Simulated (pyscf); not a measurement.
Four-centre exchange: H₃Si–O–AsH₂ (SMILES [SiH3]O[AsH2]) + H₂O (SMILES O) → HO–AsH₂ (SMILES O[AsH2]) + HO–SiH₃ (SMILES O[SiH3])

Gas phase, singlet surface, charge 0. Bonds broken: O2–Si3, O9–H10. Bonds formed: O2–H10, Si3–O9. PySCF, gas phase, ωB97X-D3(BJ)/def2-SVP geometries.

Transition state (Å):

```xyz
11

As    -2.2462    -1.8329     0.5656
O     -1.4387    -0.2309     0.8274
Si    -0.6854     0.9467    -0.4583
H     -2.8797    -1.4966    -0.7822
H     -1.0351    -2.4604    -0.1072
H      0.4318     1.9584    -0.4561
H      0.1100    -0.2424    -0.9675
H     -1.6943     1.1710    -1.5305
O     -1.5891     1.9553     0.8697
H     -1.7982     0.7401     1.2681
H     -1.0285     2.5577     1.3721
```

One imaginary mode, 882i cm⁻¹; descent along it reached the two sides named, in the forms told below.

| bond | change | reactant side (Å) | saddle | product side |
|---|---|---|---|---|
| O2–Si3 | breaks | 1.683 | 1.899 | 3.1 |
| O9–H10 | breaks | 0.970 | 1.296 | 1.884 |
| O2–H10 | forms | 1.960 | 1.125 | 0.972 |
| Si3–O9 | forms | 3.0 | 1.897 | 1.689 |

Electronic energies relative to the separated reactants (kcal/mol):

| level | barrier | reaction energy | reverse barrier |
|---|---|---|---|
| ωB97X-D3(BJ)/def2-TZVP | 24.8 | +4.0 | 20.9 |
| PBE/def2-TZVP | 20.0 | +1.2 | 18.8 |
| r²SCAN/def2-TZVP | 21.4 | +1.9 | 19.6 |
| B3LYP-D3(BJ)/def2-TZVP | 24.3 | +2.8 | 21.5 |
| PBE0-D3(BJ)/def2-TZVP | 21.9 | +2.5 | 19.4 |
| M06-2X/def2-TZVP | 23.8 | +2.8 | 21.0 |
| ωB97M-D3(BJ)/def2-TZVP | 24.0 | +2.3 | 21.7 |
| HF/def2-TZVP | 42.4 | +1.5 | 41.0 |

With ωB97M-D3(BJ)/def2-TZVP energies and thermal terms (ideal gas, 1 atm, RRHO with modes under 100 cm⁻¹ raised to 100, one conformer, R ln 2 for chiral ones without a mode under 150 cm⁻¹), in kcal/mol:

| T (K) | ΔH‡ | ΔG‡ | ΔH | ΔG |
|---|---|---|---|---|
| 298 | 23.0 | 33.9 | +2.2 | +1.5 |
| 600 | 23.0 | 45.0 | +2.1 | +0.9 |
| 900 | 23.6 | 55.9 | +2.1 | +0.3 |
| 1200 | 24.3 | 66.6 | +2.1 | -0.3 |

On the reactant side the descent ends in a complex, 4.4 kcal/mol under the separated species and 29.3 kcal/mol under the saddle at ωB97X-D3(BJ)/def2-TZVP. On the product side the descent ends in a complex (not fully relaxed), 5.5 kcal/mol under the separated species and 26.3 kcal/mol under the saddle at ωB97X-D3(BJ)/def2-TZVP. H₃Si–O–AsH₂ lies 10.7 kcal/mol over its isomer HO–SiH₂–AsH₂ (electronic energy, ωB97M-D3(BJ)/def2-TZVP). This saddle need not be the lowest between these sides. Elements up to Kr have no core potential and no relativistic terms here.
